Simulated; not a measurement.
We consider litharge PbO, described by PBE0-D3(BJ) (plane waves, PAW).

Numerical settings: plane-wave cutoff 460 eV, 6×6×6 k mesh, Fermi–Dirac smearing 0.01 eV, scalar-relativistic PAW data made under PBE.

Cell (relaxed at this level):

Space group P4/nmm, origin choice 1 (No. 129); a = b = 3.955 Å, c = 4.968 Å, α = β = γ = 90.00°

| atom | site | symmetry | x | y | z |
|---|---|---|---|---|---|
| Pb | 2c | 4mm | 0.0000 | 0.5000 | 0.2369 |
| O | 2a | -4m2 | 0.0000 | 0.0000 | 0.0000 |

Q: What does this level give for the band gap, smallest direct gap on the k points sampled and direct gap at Γ?

A: 
* **band gap**: 2.49 eV
* **smallest direct gap on the k points sampled**: 3.95 eV
* **direct gap at Γ**: 3.99 eV

Spin–orbit coupling is not included; with these elements it can move the gap by several tenths of an eV or more.

The computed numbers hold no vibrational or temperature effects.

The result took roughly 30 core-minutes.
